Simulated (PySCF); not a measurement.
Input for PySCF: R-MP2/6-31G* on CH6Si (SMILES C[SiH3]) with ghost functions.

```python
from pyscf import gto, scf, dft, mp
from pyscf.data.elements import chemcore

mol = gto.M(
    atom='''
    C    -0.48925057    0.85909422    4.15423255
    Si   -0.12538649   -0.97718365    4.02994808
    H     0.02634910    1.29753349    5.01060011
    H    -1.55936997    1.03445658    4.27894447
    H    -0.16382341    1.38592261    3.25640474
    H     1.32715506   -1.21393064    3.84926965
    H    -0.84298239   -1.57973679    2.88106844
    H    -0.56035250   -1.67408621    5.26549461
    ghost-C    0.87883875    0.08670683    0.45526027
    ghost-C   -0.51024346    0.68180204    0.24485405
    ghost-H    1.55682397    0.36663610   -0.35335539
    ghost-H    0.84171862   -1.00329362    0.49444022
    ghost-H    1.32616653    0.43233309    1.38938324
    ghost-H   -0.47748493    1.77313645    0.22720046
    ghost-H   -1.19534105    0.38359377    1.04033541
    ghost-H   -0.94294756    0.35026877   -0.70095558
    ''',
    basis='6-31g*',
    cart=True,
    charge=0, spin=0, verbose=3, max_memory=1800)
mf = scf.RHF(mol)
mf.conv_tol = 1e-8
mf.max_cycle = 100
mf.kernel()
if not mf.converged:
    mf = mf.newton().run(mf.mo_coeff, mf.mo_occ)
pt = mp.MP2(mf, frozen=chemcore(mol)).run()
```

What total energy does the run end on?

-330.4859 hartree.
